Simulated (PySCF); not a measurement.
## Identify the compound

Molecular formula: C₆H₆. Simulated spectra:

1H NMR (500 MHz, computed): δ 6.26 (m, 2H), 6.01 (m, 2H), 5.80 (m, 2H).

13C{1H} NMR (computed): δ 135.1 (CH2, 2C), 125.1 (CH, 2C), 99.5 (C, 2C).

Calculated, not measured (PySCF): shieldings: GIAO PBE0/pcSseg-1, geometry: GFN2-xTB. No solvent, one averaged value for each set of equivalent atoms, one conformer, non-relativistic.

Chemical shifts δ = σref − σ; 1H (σref 31.72) and 13C (σref 186.93) against TMS, all at this level.

Which candidate is it?
A. C=CC#CC=C
B. C1=CC2C3C1C23
C. C#C[C@H]1C=CC1
D. C=C1C=CC1=C
E. C=CC=C1C=C1

## Answers

A. 

1. The formula gives 4 degrees of unsaturation (no ring in the answer).
2. 3 carbon signals for 6 carbons: some carbons are equivalent by symmetry or fast rotation.
3. Carbon types of the structure: 2 × C, 2 × CH, 2 × CH2, which accounts for all hydrogens.
4. δC 135.1: terminal =CH2 carbon; as expected for a trigonal carbon in a double bond.
5. δC 125.1: alkene CH; the olefinic region.
6. δC 99.5: alkyne carbon; the triple bond shields along its axis, which puts it between sp3 and sp2 carbons.
7. δH 6.26: hydrogen on an alkene CH; olefinic region.
8. δH 6.01, 5.80: hydrogen on a terminal =CH2 carbon; attached to an sp2 carbon and in the plane of the double bond.

The others: C1=CC2C3C1C23 has carbons computed at 141.8, 55.1, 38.7, with a different DEPT pattern; C#C[C@H]1C=CC1 would give 6 carbon signals, not 3; C=CC=C1C=C1 would give 6 carbon signals, not 3; C=C1C=CC1=C has carbons computed at 156.2, 155.7, 100.5.

Shifts are as computed. Against solution values, carbons near 30 ppm lie about +3 ppm off and those near 130 ppm about +5 ppm. Of 1309 compounds with measured shifts, 239 miss one by over three times the rms of a fit or turn the order of signals round; such compounds aren't used in these exercises. Multiplicities follow the n + 1 count of equivalent neighbours, as no J values were calculated; m marks all less simple cases, F and P coupling included.

Run times: 5 timed runs behind this (PBE0/pcSseg-1 NMR shielding; inputs of 12 atoms) took 8.8 to 17 s of wall time each (median 10 s), on one thread of Intel Xeon Platinum 8488C (where recorded). Some hosts were shared, so the times are rough.
